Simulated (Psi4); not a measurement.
**NO+ (nitrosonium): M06-L/aug-cc-pVTZ**

What is the energy change on altering one bond length of NO+ (nitrosonium) at M06-L/aug-cc-pVTZ? 

The calculation is run with Psi4 1.11.

## (1) The structure to begin with

NO+: 2 atoms, total charge +1, spin state singlet. SMILES: `N#[O+]`. Geometry: the measured bond length.

Bond lengths: N1–O2 1.063 Å.

## (2) Energy and gradient at M06-L/aug-cc-pVTZ

File input.inp:

```
memory 1.6 GB

molecule mol {
  1 1
  N      0.000000     0.000000     0.000000
  O      0.000000     0.000000     1.063220
  symmetry c1
  no_reorient
  no_com
}

set {
  basis                aug-cc-pVTZ
  reference            rks
  puream               true
  e_convergence        1e-09
  d_convergence        1e-08
  scf_type             pk
  dft_radial_points    99
  dft_spherical_points 590
}

result, w = gradient("m06-l", return_wfn=True)
oeprop(w, "MAYER_INDICES", "QUADRUPOLE", "DIPOLE")
```

Command:

```
psi4 -i input.inp -o input.out -n 1
```

input.out:

```text
Psi4 1.11 release

gradient() will perform analytic gradient computation.

   => Loading Basis Set <=

    Name: AUG-CC-PVTZ
    Role: ORBITAL
    Keyword: BASIS

         ---------------------------------------------------------
                                   SCF
                              RKS Reference
                        1 Threads,   1525 MiB Core
         ---------------------------------------------------------

  ==> Geometry <==

    Molecular point group: c1
    Full point group: C_inf_v

    Geometry (in Angstrom), charge = 1, multiplicity = 1:

       Center              X                  Y                   Z               Mass
    ------------   -----------------  -----------------  -----------------  -----------------
         N            0.000000000000     0.000000000000     0.000000000000    14.003074004430
         O            0.000000000000     0.000000000000     1.063220000000    15.994914619570

  Running in c1 symmetry.

  Rotational constants: A = ************  B =      0.93233  C =      0.93233 [cm^-1]
  Rotational constants: A = ************  B =  27950.46248  C =  27950.46248 [MHz]
  Nuclear repulsion =   27.871864522413048

  Charge       = 1
  Multiplicity = 1
  Electrons    = 14
  Nalpha       = 7
  Nbeta        = 7

  ==> Algorithm <==

  SCF Algorithm Type is PK.
  DIIS enabled.
  MOM disabled.
  Fractional occupation disabled.
  Guess Type is SAD.
  Energy threshold   = 1.00e-09
  Density threshold  = 1.00e-08
  Integral threshold = 1.00e-12

  ==> Primary Basis <==

  Basis Set: AUG-CC-PVTZ
    Blend: AUG-CC-PVTZ
    Number of shells: 28
    Number of basis functions: 92
    Number of Cartesian functions: 110
    Spherical Harmonics?: true
    Max angular momentum: 3

  ==> DFT Potential <==

   => LibXC <=

    Version 7.1.2

   => Composite Functional: M06-L <=

    M06-L Meta-GGA XC Functional

    Deriv               =              1
    GGA                 =           TRUE
    Meta                =           TRUE

    Exchange Hybrid     =          FALSE
    MP2 Hybrid          =          FALSE

   => Exchange Functionals <=

    1.0000   XC_MGGA_X_M06_L

   => Correlation Functionals <=

    1.0000   XC_MGGA_C_M06_L

   => LibXC Density Thresholds  <==

    XC_MGGA_C_M06_L:  1.00E-12
    XC_MGGA_X_M06_L:  1.00E-15

   => Molecular Quadrature <=

    Radial Scheme          =       TREUTLER
    Pruning Scheme         =           NONE
    Nuclear Scheme         =       TREUTLER

    Blocking Scheme        =         OCTREE
    BS radius alpha        =              1
    Pruning alpha          =              1
    Radial Points          =             99
    Spherical Points       =            590
    Total Points           =         115259
    Total Blocks           =            937
    Max Points             =            256
    Max Functions          =             92
    Weights Tolerance      =       1.00E-15

  ==> Integral Setup <==

  Using in-core PK algorithm.
   Calculation information:
      Number of atoms:                   2
      Number of AO shells:              28
      Number of primitives:             60
      Number of atomic orbitals:       110
      Number of basis functions:        92

      Integral cutoff                 1.00e-12
      Number of threads:                 1

  Performing in-core PK
  Using 18305562 doubles for integral storage.
  We computed 82621 shell quartets total.
  Whereas there are 82621 unique shell quartets.

  ==> DiskJK: Disk-Based J/K Matrices <==

    J tasked:                  Yes
    K tasked:                   No
    wK tasked:                  No
    Memory [MiB]:              546
    Schwarz Cutoff:          1E-12

  Cached 50.1% of DFT collocation blocks in 0.355 [GiB].

  Minimum eigenvalue in the overlap matrix is 2.4345727848E-04.
  Reciprocal condition number of the overlap matrix is 4.8924552603E-05.
    Using symmetric orthogonalization.

  ==> Pre-Iterations <==

  SCF Guess: Superposition of Atomic Densities via on-the-fly atomic UHF (no occupation information).

   -------------------------
    Irrep   Nso     Nmo
   -------------------------
     A         92      92
   -------------------------
    Total      92      92
   -------------------------

  ==> Iterations <==

                        Total Energy        Delta E     RMS |[F,P]|

   @RKS iter SAD:  -129.73215206113633   -1.29732e+02   0.00000e+00
   @RKS iter   1:  -129.57180583470415    1.60346e-01   1.36683e-03 ADIIS/DIIS
   @RKS iter   2:  -129.57875937898376   -6.95354e-03   4.44254e-04 ADIIS/DIIS
   @RKS iter   3:  -129.57602128647488    2.73809e-03   1.07164e-03 ADIIS/DIIS
   @RKS iter   4:  -129.57923425216975   -3.21297e-03   1.28432e-04 ADIIS/DIIS
   @RKS iter   5:  -129.57928287661070   -4.86244e-05   1.13761e-05 DIIS
   @RKS iter   6:  -129.57928316958160   -2.92971e-07   1.88588e-06 DIIS
   @RKS iter   7:  -129.57928318079760   -1.12160e-08   2.74956e-07 DIIS
   @RKS iter   8:  -129.57928318102657   -2.28965e-10   1.65431e-08 DIIS
   @RKS iter   9:  -129.57928318102711   -5.40012e-13   2.08271e-09 DIIS
  Energy and wave function converged.

  ==> Post-Iterations <==

   Electrons on quadrature grid:
      Ntotal   =   14.0000000184 ; deviation = 1.843e-08

    Orbital Energies [Eh]
    ---------------------

    Doubly Occupied:

       1A    -19.591124     2A    -14.797361     3A     -1.723181
       4A     -1.051665     5A     -0.941209     6A     -0.941209
       7A     -0.858152

    Virtual:

       8A     -0.518037     9A     -0.518037    10A     -0.171882
      11A     -0.125270    12A     -0.125270    13A     -0.119748
      14A     -0.060683    15A     -0.036845    16A     -0.036845
      17A      0.046829    18A      0.065800    19A      0.065801
      20A      0.119246    21A      0.225796    22A      0.225796
      23A      0.238288    24A      0.268487    25A      0.268487
      26A      0.316378    27A      0.350463    28A      0.350464
      29A      0.402604    30A      0.421704    31A      0.421704
      32A      0.581243    33A      0.699092    34A      0.699092
      35A      0.865404    36A      0.865405    37A      0.907682
      38A      0.949831    39A      0.949831    40A      1.032453
      41A      1.032453    42A      1.136573    43A      1.136574
      44A      1.158622    45A      1.288401    46A      1.388466
      47A      1.388466    48A      1.572077    49A      1.572078
      50A      1.594247    51A      1.594247    52A      1.800140
      53A      1.897789    54A      1.897789    55A      2.067112
      56A      2.067112    57A      2.160029    58A      2.160029
      59A      2.287175    60A      2.628095    61A      2.996512
      62A      2.996512    63A      3.658597    64A      3.936428
      65A      3.936428    66A      4.058576    67A      4.058576
      68A      4.116829    69A      4.144672    70A      4.144672
      71A      4.256004    72A      4.256004    73A      4.318940
      74A      4.333414    75A      4.333416    76A      5.081274
      77A      5.123194    78A      5.123194    79A      5.731373
      80A      5.731373    81A      6.101646    82A      6.101655
      83A      6.219540    84A      6.219572    85A      6.570548
      86A      6.570548    87A      6.932349    88A      6.977984
      89A      6.977984    90A      7.060152    91A     12.960078
      92A     17.704486

    Final Occupation by Irrep:
              A
    DOCC [     7 ]
    NA   [     7 ]
    NB   [     7 ]

  @RKS Final Energy:  -129.57928318102711

   => Energetics <=

    Nuclear Repulsion Energy =             27.8718645224130483
    One-Electron Energy =                -225.3229751413785777
    Two-Electron Energy =                  82.8903644211653301
    DFT Exchange-Correlation Energy =     -15.0185369832269089
    Empirical Dispersion Energy =           0.0000000000000000
    VV10 Nonlocal Energy =                  0.0000000000000000
    Total Energy =                       -129.5792831810271082

Computation Completed

Properties will be evaluated at   0.000000,   0.000000,   0.000000 [a0]

Properties computed using the SCF density matrix

 Multipole Moments:

 ------------------------------------------------------------------------------------
     Multipole            Electronic (a.u.)      Nuclear  (a.u.)        Total (a.u.)
 ------------------------------------------------------------------------------------

 L = 1.  Multiply by 2.5417464519 to convert [e a0] to [Debye]
 Dipole X            :          0.0000000            0.0000000            0.0000000
 Dipole Y            :         -0.0000000            0.0000000           -0.0000000
 Dipole Z            :        -15.1349242           16.0735569            0.9386327
 Magnitude           :                                                    0.9386327

 ------------------------------------------------------------------------------------

	total time  =          5 seconds =       0.08 minutes

         ------------------------------------------------------------
                                   SCF GRAD
         ------------------------------------------------------------

  ==> Geometry <==

    Molecular point group: c1
    Full point group: C_inf_v

    Geometry (in Angstrom), charge = 1, multiplicity = 1:

       Center              X                  Y                   Z               Mass
    ------------   -----------------  -----------------  -----------------  -----------------
         N            0.000000000000     0.000000000000     0.000000000000    14.003074004430
         O            0.000000000000     0.000000000000     1.063220000000    15.994914619570

  Nuclear repulsion =   27.871864522413048

  ==> Basis Set <==

  Basis Set: AUG-CC-PVTZ
    Blend: AUG-CC-PVTZ
    Number of shells: 28
    Number of basis functions: 92
    Number of Cartesian functions: 110
    Spherical Harmonics?: true
    Max angular momentum: 3

  ==> DirectJKGrad: Integral-Direct SCF Gradients <==

    Gradient:                    1
    J tasked:                  Yes
    K tasked:                   No
    wK tasked:                  No
    Integrals threads:           1
    Schwarz Cutoff:          1E-12

  ==> DFT Potential <==

   => LibXC <=

    Version 7.1.2

   => Composite Functional: M06-L <=

    M06-L Meta-GGA XC Functional

    Deriv               =              1
    GGA                 =           TRUE
    Meta                =           TRUE

    Exchange Hybrid     =          FALSE
    MP2 Hybrid          =          FALSE

   => Exchange Functionals <=

    1.0000   XC_MGGA_X_M06_L

   => Correlation Functionals <=

    1.0000   XC_MGGA_C_M06_L

   => LibXC Density Thresholds  <==

    XC_MGGA_C_M06_L:  1.00E-12
    XC_MGGA_X_M06_L:  1.00E-15

   => Molecular Quadrature <=

    Radial Scheme          =       TREUTLER
    Pruning Scheme         =           NONE
    Nuclear Scheme         =       TREUTLER

    Blocking Scheme        =         OCTREE
    BS radius alpha        =              1
    Pruning alpha          =              1
    Radial Points          =             99
    Spherical Points       =            590
    Total Points           =         115259
    Total Blocks           =            937
    Max Points             =            256
    Max Functions          =             92
    Weights Tolerance      =       1.00E-15

  -Total Gradient:
     Atom            X                  Y                   Z
    ------   -----------------  -----------------  -----------------
       1       -0.000000000000     0.000000000000    -0.007092395658
       2       -0.000000000000    -0.000000000000     0.007093441943

	total time  =          4 seconds =       0.07 minutes

Properties will be evaluated at   0.000000,   0.000000,   0.000000 [a0]
OEProp: No title given, name of density matrix used for the following properties is 'SCF density'

 Multipole Moments:

 ------------------------------------------------------------------------------------
     Multipole            Electronic (a.u.)      Nuclear  (a.u.)        Total (a.u.)
 ------------------------------------------------------------------------------------

 L = 1.  Multiply by 2.5417464519 to convert [e a0] to [Debye]
 Dipole X            :          0.0000000            0.0000000            0.0000000
 Dipole Y            :         -0.0000000            0.0000000           -0.0000000
 Dipole Z            :        -15.1349242           16.0735569            0.9386327
 Magnitude           :                                                    0.9386327

 L = 2.  Multiply by 1.3450342976 to convert [e a0^2] to [Debye ang]
 Quadrupole XX       :         -5.6700572            0.0000000           -5.6700572
 Quadrupole XY       :          0.0000000            0.0000000            0.0000000
 Quadrupole XZ       :          0.0000000            0.0000000            0.0000000
 Quadrupole YY       :         -5.6700572            0.0000000           -5.6700572
 Quadrupole YZ       :          0.0000000            0.0000000            0.0000000
 Quadrupole ZZ       :        -36.6680980           32.2949039           -4.3731941
 Traceless XX        :         10.3326803          -10.7649680           -0.4322877
 Traceless YY        :         10.3326803          -10.7649680           -0.4322877
 Traceless ZZ        :        -20.6653606           21.5299359            0.8645754

 ------------------------------------------------------------------------------------

  Mayer Bond Indices:

  Irrep: 1 Size: 2 x 2

                 1                   2

    1     0.00000000000000     2.04662446305214
    2     2.04662446305214     0.00000000000000

  Atomic Valences:

 #  #
 Irrep: 1
      1:    2.046624463052142
      2:    2.046624463052142

    Psi4 run time: 0:00:08.79
```

Run time: 9.6 s. Hardware: 1 thread of Intel Xeon 6975P-C (Granite Rapids), shared host; peak memory 0.72 GiB.

(Part 1 of 2 ends here.)
